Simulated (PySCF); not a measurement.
Gas-phase reaction: 2 CH3CCl3 + 2 C3H4 (cyclic) = 3 t-C2H2Cl2 + C4H8 (cis-2-butene)

Method: PySCF energies (xtb for GFN2) plus ideal-gas RRHO corrections (1 bar). S°(298 K) at PBE0/def2-TZVP differs from the NASA 1993 table for C4H8 (cis-2-butene) (-6 J/mol/K); whether the harmonic model or the table's entry is off was not settled. † marks an energy on the PBE0/def2-TZVP geometry and frequencies; other levels use their own. 6-31G* has spherical d functions here. All species are closed-shell singlets. The harmonic model lacks anharmonicity and excited electronic states, which grow with temperature; levels with a mode under 35 cm⁻¹ are left out. Internal rotation in CH3CCl3, C4H8 (cis-2-butene) is treated as a harmonic vibration of one conformer, which makes the entropy rough.

ΔH° and ΔS° at 298 K: GFN2-xTB -246 kJ, 43 J/K; HF/6-31G* -341 kJ, 46 J/K; M06-2X/def2-TZVP† -256 kJ, 42 J/K.

Question: With the heat capacities included, give log10 K (1 bar) at 600, 800, 1200, 1400, 1800 K from GFN2-xTB, HF/6-31G*, M06-2X/def2-TZVP†.

Answer: 
```json
[
 {"T (K)": "600", "GFN2-xTB": "23.6", "HF/6-31G*": "32.0", "M06-2X/def2-TZVP†": "24.4"},
 {"T (K)": "800", "GFN2-xTB": "18.2", "HF/6-31G*": "24.6", "M06-2X/def2-TZVP†": "18.8"},
 {"T (K)": "1200", "GFN2-xTB": "12.8", "HF/6-31G*": "17.1", "M06-2X/def2-TZVP†": "13.1"},
 {"T (K)": "1400", "GFN2-xTB": "11.2", "HF/6-31G*": "14.9", "M06-2X/def2-TZVP†": "11.5"},
 {"T (K)": "1800", "GFN2-xTB": "9.1", "HF/6-31G*": "12.0", "M06-2X/def2-TZVP†": "9.4"}
]
```
